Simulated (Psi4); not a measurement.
# BH2O (SMILES [BH]O) at USCAN/STO-3G (sweep point 1)

Aim: the vertical ionisation energy of BH2O at USCAN/STO-3G (sweep point 1), from 2 runs. 

Program for the calculation: Psi4 1.11.

**1. Starting point**

BH2O: 4 atoms, total charge 0, spin state doublet. SMILES: `[BH]O`. The coordinates come from a PBE0-D4/def2-TZVP relaxation.

Bond lengths: B1–O2 1.333 Å, B1–H3 1.201 Å, O2–H4 0.961 Å. Angles: B1–O2–H4 114.6°, O2–B1–H3 121.0°.

**2. A single-point energy at USCAN/STO-3G (sweep point 1)**

File input.in:

```
memory 1600 mb

molecule geom {
  0 2
  B     -0.006100    -0.485500     0.388300
  O      0.119700     0.544500    -0.448600
  H     -1.064200    -1.032400     0.540300
  H      1.006100     0.913200    -0.500300
  symmetry c1
}

set basis STO-3G
set reference uks
set puream true
set scf_type pk
set dft_radial_points 99
set dft_spherical_points 590
set maxiter 150

energy("scan")
```

Started as:

```
$ psi4 -i input.in -o input.out -n 1
```

input.out:

```text
[...]
  Running in c1 symmetry.
[...]
  Nuclear repulsion =   25.941696431051930
[...]
  Multiplicity = 2
[...]
  Nalpha       = 8
  Nbeta        = 7
[...]
    Number of basis functions: 12
[...]
   @UKS iter   1:   -99.80482708223019   -7.97302e-01   7.88164e-03 DIIS/ADIIS
[...]
   @UKS iter   8:   -99.81460077709971   -3.81932e-09   7.20741e-07 DIIS
[...]
   @S^2 Observed:                7.534484372E-01
[...]
    Orbital Energies [Eh]
    ---------------------
    Alpha Occupied:
       1A    -18.753616     2A     -6.369003     3A     -0.956878
       4A     -0.476069     5A     -0.301812     6A     -0.275244
       7A     -0.234056     8A     -0.048360
    Alpha Virtual:
       9A      0.095793    10A      0.286799    11A      0.516404
      12A      0.558055
    Beta Occupied:
       1A    -18.753257     2A     -6.353566     3A     -0.954535
[...]
  @UKS Final Energy:   -99.81460077709971
   => Energetics <=
    Nuclear Repulsion Energy =             25.9416964310519305
    One-Electron Energy =                -188.0074750554444734
    Two-Electron Energy =                  75.7370849404916839
    DFT Exchange-Correlation Energy =     -13.4859070931988523
    Empirical Dispersion Energy =           0.0000000000000000
    VV10 Nonlocal Energy =                  0.0000000000000000
    Total Energy =                        -99.8146007770997130
[...]
 Multipole Moments:
 ------------------------------------------------------------------------------------
     Multipole            Electronic (a.u.)      Nuclear  (a.u.)        Total (a.u.)
 ------------------------------------------------------------------------------------
 L = 1.  Multiply by 2.5417464519 to convert [e a0] to [Debye]
 Dipole X            :          0.7447059           -0.1051617            0.6395443
 Dipole Y            :          0.1380381            0.2503438            0.3883819
 Dipole Z            :          0.1026184           -0.2436892           -0.1410708
 Magnitude           :                                                    0.7614186
[...]
```

Wall time 9.3 s (1 thread of Intel Xeon Platinum 8375C at 2.90GHz (Ice Lake), shared host); peak memory 0.41 GiB.

**3. The singlet cation, same level**

File calc.inp:

```
memory 1.6 GB

molecule m {
  1 1
  B     -0.006100    -0.485500     0.388300
  O      0.119700     0.544500    -0.448600
  H     -1.064200    -1.032400     0.540300
  H      1.006100     0.913200    -0.500300
  symmetry c1
}

set basis STO-3G
set puream true
set scf_type pk
set dft_radial_points 99
set dft_spherical_points 590

energy_value, wavefunction = energy('scan', return_wfn=True)
print_variables()
```

Started as:

```
$ psi4 -n 1 calc.inp calc.out
```

calc.out:

```text
[...]
  Running in c1 symmetry.
[...]
  Nuclear repulsion =   25.941696431051930
[...]
  Multiplicity = 1
[...]
  Nalpha       = 7
  Nbeta        = 7
[...]
    Number of basis functions: 12
[...]
   @RKS iter   1:   -99.54203752826997   -5.34513e-01   1.72794e-02 DIIS/ADIIS
[...]
   @RKS iter   7:   -99.57917246015793   -5.49700e-09   8.07955e-07 DIIS
[...]
    Orbital Energies [Eh]
    ---------------------
    Doubly Occupied:
       1A    -19.210268     2A     -6.907108     3A     -1.348134
       4A     -0.853048     5A     -0.673445     6A     -0.661895
       7A     -0.619867
[...]
  @RKS Final Energy:   -99.57917246015793
   => Energetics <=
    Nuclear Repulsion Energy =             25.9416964310519305
    One-Electron Energy =                -182.0426685456071993
    Two-Electron Energy =                  69.4663159872308853
    DFT Exchange-Correlation Energy =     -12.9445163328335369
    Empirical Dispersion Energy =           0.0000000000000000
    VV10 Nonlocal Energy =                  0.0000000000000000
    Total Energy =                        -99.5791724601579347
[...]
 Multipole Moments:
 ------------------------------------------------------------------------------------
     Multipole            Electronic (a.u.)      Nuclear  (a.u.)        Total (a.u.)
 ------------------------------------------------------------------------------------
 L = 1.  Multiply by 2.5417464519 to convert [e a0] to [Debye]
 Dipole X            :          0.8697771           -0.1051617            0.7646154
 Dipole Y            :         -0.6320627            0.2503438           -0.3817189
 Dipole Z            :          0.7928778           -0.2436892            0.5491886
 Magnitude           :                                                    1.0158515
[...]
```

It took 7.2 s on 1 thread of Intel Xeon Platinum 8375C at 2.90GHz (Ice Lake), shared host; peak memory 0.41 GiB.

**4. Summary of results**

At USCAN/STO-3G (sweep point 1):

```
                                          quantity         value
                        doublet BH2O: total energy  -99.81460 Eh
                       doublet BH2O: dipole moment        1.94 D
  doublet BH2O: HOMO energy (highest over α and β)      -1.32 eV
   doublet BH2O: LUMO energy (lowest over α and β)       2.61 eV
                                doublet BH2O: ⟨S²⟩         0.753
                      singlet cation: total energy  -99.57917 Eh
                       singlet cation: HOMO energy     -16.87 eV
                       singlet cation: LUMO energy     -10.87 eV
                     singlet cation: HOMO–LUMO gap       6.00 eV
vertical ionisation energy (to the singlet cation)      6.406 eV
```

In words: The vertical ionisation energy comes to 6.41 eV (618 kJ/mol). Only the singlet of the ionised species was computed; a triplet could lie lower. In a minimal basis such a difference can be off by several eV, whatever the method.
